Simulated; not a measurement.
Trial structure: PH3, start shape: trigonal planar; pre-relaxed with frozen-core CCSD(T)/6-31G*. The geometry shown is the pre-relaxed one.

```xyz
4

P      0.0000     0.0000     0.0000
H      1.3877     0.0000     0.0000
H     -0.6939     1.2018     0.0000
H     -0.6939    -1.2018     0.0000
```
Charge 0, spin multiplicity 1.

Describe the outcome of relaxing it with frozen-core full CI/6-31G*, restricted.

After 2 energy evaluations the energy has fallen by 0.00 kJ/mol and the intended bonds are there, in a shape that is trigonal planar. The end point (D3h): first-order saddle, 1147i cm⁻¹. The lowest imaginary mode moves mainly H2, H3, H4. The symmetry of the start probably held the run here.
Followed downhill from there, the structure relaxes by a further 151.6 kJ/mol and now the bonds are those of the previous point, in a shape that is pyramidal, angles summing to 282° (now against before: sorted bond angles differing by up to 26°). The end point (C3v): minimum.

Final geometry:
Bond lengths (Å): P1–H2 1.426, P1–H3 1.426, P1–H4 1.426; angles (°): H2–P1–H3 94.1, H2–P1–H4 94.1, H3–P1–H4 94.1.

Full CI is exact only within this basis and frozen core, and gives the lowest state of the symmetry of its starting determinant. Bonds are judged by distance (1.2 times the sum of covalent radii, 1.32 for bridging hydrogen, 1.5 where pieces are held stiffly; atoms across a flat four-ring of two O, N, S or halogen bridges, and doubly bridged s-block atoms, are not joined).
